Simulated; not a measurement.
Rock-salt EuSe, treated with PBE-D3(BJ) (PAW).

Settings: plane-wave cutoff 500 eV, spin-polarised with parallel moments, scalar-relativistic PAW data made under PBE.

Computed at the level's own relaxed cell.

Problem. What does this level give for the volume per atom and lattice constant a?

Solution. 
volume per atom: 27.15 Å³/atom
lattice constant a: 6.011 Å

Note: the magnetic order was assumed, not searched for or taken from measurement; the 4f shell is treated without U or exact exchange, so its levels and filling can be wrong; the volume lies 8 % below that of the published cell.

Spin–orbit coupling is not included.
